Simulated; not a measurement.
**SiN (doublet): trial inputs and their diagnosis at distance Si1–N2 = 1.712 Å**

2 inputs are run for SiN (doublet) as typed; the log has to tell whether the result can be used and what must change.

Method: the settings change from run to run; program: unnamed code, Gaussian basis.

## 1. The geometry

The geometry derives from a PBE0/def2-TZVP stationary point (not a proven minimum). One bond is set to the value named and the two fragments are kept rigid.

2 atoms, charge 0, spin multiplicity 2.

Atoms are counted from 1 here; the program's logs count them from 0.

Bond lengths: Si1–N2 1.712 Å.

## 2. Try 1

File in.yaml:

```yaml
crystal:
  periodic: [false, false, false]
  atoms:
    - {symbol: Si, position_ang: [0.000000, 0.000000, 0.000000]}
    - {symbol: N, position_ang: [0.000000, 0.000000, 1.712000]}
basis:
  gaussian: {orbitals: "6-31G*", fitting: {mean_field: def2-universal-jkfit}}
correlation: {method: sc_nevpt2, electrons: outside_noble_gas, active_space: {window: {electrons: 3, orbitals: 3}}}
accuracy: high
scf: {lower_state_search: off}
magnetization: {spin_polarized: true, initial_magnetization: 1}
```

Command:

```bash
> dft run in.yaml --threads 1 --pin off --events-out ev --progress --plain --max-ram 2393MiB
```

Standard output:

```text
Error: invalid value for `correlation.active_space`: it starts from restricted Hartree–Fock orbitals; set hamiltonian.xc: hf without magnetization.spin_polarized
```

Wall time 0.03 s (1 thread of Arm Neoverse V1, shared host).

Diagnosis: The run was refused. An active space is asked on unrestricted orbitals. Cure: drop spin_polarized: true.

## 3. Try 2

File in.yaml:

```yaml
crystal:
  periodic: [false, false, false]
  atoms:
    - {symbol: Si, position_ang: [0.000000, 0.000000, 0.000000]}
    - {symbol: N, position_ang: [0.000000, 0.000000, 1.712000]}
basis:
  gaussian: {orbitals: aug-cc-pVDZ}
magnetization: {spin_polarized: false, initial_magnetization: 1}
correlation: {active_space: {ras: {orbitals: [4, 1, 39], electrons: 9, max_holes: 2, max_particles: 2}, fixed_orbitals: true}}
scf: {lower_state_search: off}
charge: 1
output: {forces: true}
```

Launched as before.

Standard output:

```text
Error: YAML parse error: error: line 11 column 1: unknown field `charge`, expected one of crystal, accuracy, basis, kpoints, hamiltonian, magnetization, projection, total_charge, correlation, batch, efield, external_charges, scf, relax, neb, saddle, md, ramp, phonons, dielectric, real_time, elastic, magnetic_configurations, gw, evaluate, workflow, output, checkpoint, execution
  --> <input>:11:1
   |
 9 | correlation: {active_space: {ras: {orbitals: [4, 1, 39], electron…
10 | scf: {lower_state_search: off}
11 | charge: 1
   | ^ unknown field `charge`, expected one of crystal, accuracy, basis, kpoints, hamiltonian, magnetization, projection, total_charge, correlation, batch, efield, external_charges, scf, relax, neb, saddle, md, ramp, phonons, dielectric, real_time, elastic, magnetic_configurations, gw, evaluate, workflow, output, checkpoint, execution
12 | output: {forces: true}
   |
```

Run time: 0.03 s. Hardware: 1 thread of Arm Neoverse V1, shared host.

**Diagnosis.** The run was refused. The input holds a key that the program doesn't read here. 

## 4. Summary

| try | level | ended | cause | time |
| --- | --- | --- | --- | --- |
| 1 | NEVPT2(3,3)/6-31G* | refused | an active space is asked on unrestricted orbitals | 0.03 s |
| 2 | CISD/aug-cc-pVDZ | refused | the input holds a key that the program doesn't read here | 0.03 s |

2 refused.
